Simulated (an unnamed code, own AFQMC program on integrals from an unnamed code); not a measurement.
**Atomization energy of C₂H₅Cl₂InO, singlet**

```xyz
11

C     0.0339   -1.3564    0.5205
C     1.0340   -0.2232    0.4121
O     0.4450    1.0476    0.5396
In   -0.8896    1.7362   -0.7552
Cl   -1.3044    0.6675   -2.7914
Cl   -2.0201    3.7022   -0.2556
H     0.5352   -2.3365    0.4895
H    -0.6828   -1.3305   -0.3196
H    -0.5293   -1.2869    1.4638
H     1.7740   -0.3020    1.2295
H     1.6042   -0.3180   -0.5331
```

Atoms in their ground-state spins without spin–orbit coupling (mostly on UHF) minus the molecule (RHF), without zero-point energy. The geometry is a stationary point, not shown to be a minimum.

Basis def2-SVP with its core potentials. Noble-gas cores (and the filled d shells of Ga–Kr and In–Xe) are frozen. AFQMC by an in-house program on the Cholesky factors that the unnamed code writes for its CCSD(T) run. ph-AFQMC/CISD is guided by a CISD state made of CCSD amplitudes; releasing the constraint for a short imaginary time cuts its bias at the price of noise, slowly where states lie close. ± is one standard error of the sampling. No spin–orbit coupling. The errors of all members are added in quadrature.

No full CI on the walks' own integrals is used here. The released AFQMC energy serves as the reference, which it does only where one determinant dominates, the energy is flat over the last release times and near the phaseless one (40 meV or 2 meV an electron, half that with transition metals). On small molecules, where full CI could be run and the noise was under 10 meV, such values lay within 10 meV of it in 19 cases of 20, a flattering rate, since the rule was set on those same cases; what remains of the bias isn't in the error bar. Each member takes its own surest rung, up to full CI.

The best estimate is CCSD(T) at the basis-set limit (CBS: def2-TZVPP and def2-QZVPP, with their diffuse functions for anions and beside diffuse sets, MP2 extrapolated, CCSD(T) minus MP2 from TZVPP) plus the step from CCSD(T) to AFQMC with the constraint released in def2-SVP. Rows without CBS are in def2-SVP, the functionals in def2-TZVP; B2PLYP and the wave-function rows carry a basis error of their own. Core correlation and relativity beyond core potentials are missing, and ± holds the sampling alone.

Cautions: inner d shell frozen; no spin-orbit coupling; C₂H₅Cl₂InO (singlet): the ph-AFQMC/HF walk drifts between its halves (2.0 errors), the released value is read at 0.90 1/Eh with a noise of 14 meV, more than in the cases checked (meV from the phaseless value at times in 1/Eh: -7 ± 13 at 0.21, -29 ± 13 at 0.42, -19 ± 19 at 0.63, -7 ± 14 at 0.90); other spins of the molecule weren't checked.

Best estimate: 927.8 ± 0.3 kcal/mol.

```csv
level,atomization energy (kcal/mol),error against the best estimate (kcal/mol)
HF,672.1,-255.7 ± 0.3
MP2,888.1,-39.6 ± 0.3
CCSD,860.6,-67.1 ± 0.3
CCSD(T),870.9,-56.8 ± 0.3
ph-AFQMC/CISD,872.1 ± 0.2,-55.6 ± 0.4
released AFQMC,871.9 ± 0.3,-55.9
HF/CBS,668.4,-259.3 ± 0.3
MP2/CBS,949.9,22.1 ± 0.3
CCSD(T)/CBS,926.7,-1.0 ± 0.3
PBE,931.1,3.3 ± 0.3
r2SCAN,922.0,-5.8 ± 0.3
PBE0,914.6,-13.1 ± 0.3
B3LYP,899.7,-28.1 ± 0.3
wB97M-V,921.0,-6.8 ± 0.3
B2PLYP,903.5,-24.3 ± 0.3
```

Correlation beyond CCSD(T) adds 1.0 ± 0.3 kcal/mol. Going to the basis-set limit adds 55.8 kcal/mol at CCSD(T). The perturbative (T) step is worth +10.3 kcal/mol.

Best estimates are given only where the step beyond CCSD(T) is under 0.3 eV and no member's determinant is very poor (T1 over 0.05, or 0.07 for open shells, ⟨S²⟩ too high by 0.3, two states mixed), so the hardest cases are missing from such tables.

The functionals ran in a triple-zeta set and keep a basis error of their own, a few kJ/mol for each bond in atomization energies and more for double hybrids, so close places among them and the extrapolated levels can swap.

Each member of a difference takes its own highest rung, so a best estimate needn't equal the limit plus the step of one row. Released energies are given only where the last usable release times agree within the noise; a slower fall can still hide under it. The exponents were fitted on light atoms, and def2 sets of heavy atoms don't grow evenly, so the limit is rough here.

Timing (inputs of 11 atoms), wall time on AMD EPYC 7R13 (Zen 3), for example: CCSD(T)/def2-SVP in the unnamed code, 2.4 s on one NVIDIA H100 GPU, with one thread; PBE/def2-SVP in the unnamed code, 6.5 s on one thread; PBE0/def2-SVP in the unnamed code, 9.5 s on one thread; B2PLYP/def2-SVP in the unnamed code, 12 s on one thread; wB97M-V/def2-SVP in the unnamed code, 32 s on one thread. The times give a sense of scale, and aren't a controlled comparison. The hosts and some GPUs were shared, and the unnamed code was a development build.
